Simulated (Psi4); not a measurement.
**wB97M-V/cc-pVDZ run of C4H6 (1,2-butadiene)**

Aim: the energy change on altering one bond length of C4H6 (1,2-butadiene) at wB97M-V/cc-pVDZ, from 2 runs. 

Program for the calculation: Psi4 1.11.

1 further run of the same task is left out (set aside as unsound or not needed).

**1. The system as given**

The species is C4H6 (10 atoms), meant as a singlet with charge 0. SMILES: `C=C=CC`. The coordinates come from a PBE0-D4/def2-TZVP relaxation.

Bond lengths: C1–C2 1.301 Å, C2–C3 1.301 Å, C3–C4 1.498 Å, C1–H5 1.086 Å, C1–H6 1.086 Å, C3–H7 1.089 Å, C4–H8 1.094 Å, C4–H9 1.090 Å, C4–H10 1.094 Å. Some angles: C1–C2–C3 179.8°, C2–C3–C4 124.8°, C2–C1–H5 121.3°, C2–C1–H6 121.3°, C2–C3–H7 117.8°, C4–C3–H7 117.3°, C3–C4–H8 110.7°, C3–C4–H9 111.2°, C3–C4–H10 110.7°, H5–C1–H6 117.4°.

**2. The energy at wB97M-V/cc-pVDZ**

input.dat reads:

```
memory 2.2 GB

molecule system {
  C     -1.028170     1.640200    -0.807680
  C     -0.215030     0.655980    -0.558970
  C      0.595630    -0.329840    -0.305630
  C      0.514080    -1.216670     0.898340
  H     -1.938560     1.489100    -1.379480
  H     -0.821990     2.645600    -0.453790
  H      1.393720    -0.527930    -1.019220
  H      0.380720    -2.261210     0.601840
  H     -0.317990    -0.932190     1.542300
  H      1.437620    -1.163020     1.482300
  symmetry c1
  no_reorient
  no_com
}

set {
  basis                cc-pVDZ
  puream               true
  e_convergence        1e-09
  d_convergence        1e-08
  scf_type             pk
  dft_radial_points    99
  dft_spherical_points 590
}

energy_value, wavefunction = energy("wb97m-v", return_wfn=True)
print_variables()
```

Launch:

```bash
$ psi4 -i input.dat -o output.dat -n 1
```

output.dat:

```text
[...]
  Running in c1 symmetry.
[...]
  Nuclear repulsion =  102.773155451458948
[...]
  Multiplicity = 1
[...]
  Nalpha       = 15
  Nbeta        = 15
[...]
    Number of basis functions: 86
[...]
   @RKS iter   1:  -155.72950872504887   -6.39930e-01   5.92306e-03 ADIIS/DIIS
[...]
   @RKS iter  12:  -155.88899515599707   -2.35900e-12   3.09956e-09 DIIS
[...]
    Orbital Energies [Eh]
    ---------------------
    Doubly Occupied:
       1A    -10.368986     2A    -10.363657     3A    -10.357033
       4A    -10.356937     5A     -0.926045     6A     -0.855744
       7A     -0.767124     8A     -0.617464     9A     -0.565158
      10A     -0.542691    11A     -0.516731    12A     -0.511225
      13A     -0.470685    14A     -0.356341    15A     -0.341416
[...]
  @RKS Final Energy:  -155.88899515599707
   => Energetics <=
    Nuclear Repulsion Energy =            102.7731554514589476
    One-Electron Energy =                -411.2170255546307658
    Two-Electron Energy =                 168.9745891479296915
    DFT Exchange-Correlation Energy =     -16.5385814716493513
    Empirical Dispersion Energy =           0.0000000000000000
    VV10 Nonlocal Energy =                  0.1188672708944288
    Total Energy =                       -155.8889951559970655
[...]
 Multipole Moments:
 ------------------------------------------------------------------------------------
     Multipole            Electronic (a.u.)      Nuclear  (a.u.)        Total (a.u.)
 ------------------------------------------------------------------------------------
 L = 1.  Multiply by 2.5417464519 to convert [e a0] to [Debye]
 Dipole X            :          1.3239862           -1.2612410            0.0627452
 Dipole Y            :         -7.2103786            7.0833927           -0.1269858
 Dipole Z            :          7.3955125           -7.3126543            0.0828582
 Magnitude           :                                                    0.1640971
[...]
```

It took 3.9 min on 1 thread of AMD EPYC 7B13 (Zen 3), shared host; peak memory 1.4 GiB.

**3. The distorted shape, same level**

c4h6.py reads:

```python
import psi4

psi4.set_memory(2200000000)
psi4.set_num_threads(1)
psi4.set_output_file('run.log', False)

geom = psi4.geometry("""
0 1
C     -1.131253     1.137532    -0.984614
C     -0.318113     0.153312    -0.735904
C      0.492547    -0.832508    -0.482564
C      0.410997    -1.719338     0.721406
H     -2.041643     0.986432    -1.556414
H     -0.821990     2.645600    -0.453790
H      1.290637    -1.030598    -1.196154
H      0.277637    -2.763878     0.424906
H     -0.421073    -1.434858     1.365366
H      1.334537    -1.665688     1.305366
symmetry c1
""")

psi4.set_options({
    'puream': True,
    'e_convergence': 1e-09,
    'd_convergence': 1e-08,
    'scf_type': 'pk',
    'dft_radial_points': 99,
    'dft_spherical_points': 590,
})

energy_value, wavefunction = psi4.energy('wb97m-v/cc-pVDZ', molecule=geom, return_wfn=True)
print(f'total energy {energy_value:.8f} hartree = {energy_value * 27.211386:.5f} eV')
```

Launch:

```bash
$ python c4h6.py
```

run.log:

```text
[...]
  Running in c1 symmetry.
[...]
  Nuclear repulsion =  101.251029447225150
[...]
  Multiplicity = 1
[...]
  Nalpha       = 15
  Nbeta        = 15
[...]
    Number of basis functions: 86
[...]
   @RKS iter   1:  -155.61405631257458   -7.21021e-01   6.27570e-03 ADIIS/DIIS
[...]
   @RKS iter  12:  -155.81262214141927   -1.01466e-11   8.26900e-09 DIIS
[...]
    Orbital Energies [Eh]
    ---------------------
    Doubly Occupied:
       1A    -10.393075     2A    -10.373116     3A    -10.371746
       4A    -10.361156     5A     -0.929781     6A     -0.852597
       7A     -0.766235     8A     -0.613969     9A     -0.565363
      10A     -0.524560    11A     -0.520292    12A     -0.476346
      13A     -0.462454    14A     -0.358984    15A     -0.336277
[...]
  @RKS Final Energy:  -155.81262214141927
   => Energetics <=
    Nuclear Repulsion Energy =            101.2510294472251502
    One-Electron Energy =                -408.1030391444284078
    Two-Electron Energy =                 167.3557382909439184
    DFT Exchange-Correlation Energy =     -16.4350819296097264
    Empirical Dispersion Energy =           0.0000000000000000
    VV10 Nonlocal Energy =                  0.1187311944497895
    Total Energy =                       -155.8126221414192685
[...]
 Multipole Moments:
 ------------------------------------------------------------------------------------
     Multipole            Electronic (a.u.)      Nuclear  (a.u.)        Total (a.u.)
 ------------------------------------------------------------------------------------
 L = 1.  Multiply by 2.5417464519 to convert [e a0] to [Debye]
 Dipole X            :         -0.2559681            0.3637036            0.1077355
 Dipole Y            :          0.7987948           -1.1418758           -0.3430810
 Dipole Z            :         -1.6805070            1.7582423            0.0777353
 Magnitude           :                                                    0.3679053
[...]
```

On the terminal:

```text
total energy -155.81262214 hartree = -4239.87740 eV
```

Wall time 3.8 min (1 thread of AMD EPYC 7B13 (Zen 3), shared host); peak memory 1.4 GiB.

**4. Outcome**

Level: wB97M-V/cc-pVDZ.

| quantity | value |
| --- | --- |
| first shape: total energy | -155.88900 Eh |
| first shape: dipole moment | 0.42 D |
| first shape: HOMO energy | -9.29 eV |
| first shape: LUMO energy | 2.81 eV |
| first shape: HOMO–LUMO gap | 12.11 eV |
| distorted shape: total energy | -155.81262 Eh |
| distorted shape: dipole moment | 0.94 D |
| distorted shape: HOMO energy | -9.15 eV |
| distorted shape: LUMO energy | 1.17 eV |
| distorted shape: HOMO–LUMO gap | 10.32 eV |
| energy change with the C1–H6 bond stretched from 1.086 to 1.628 Å | 2.078 eV |

**Reading.** With the C1–H6 bond stretched from 1.086 to 1.628 Å the energy rises by 2.08 eV (48 kcal/mol). The first shape isn't relaxed at this level, so the change isn't measured from a minimum.
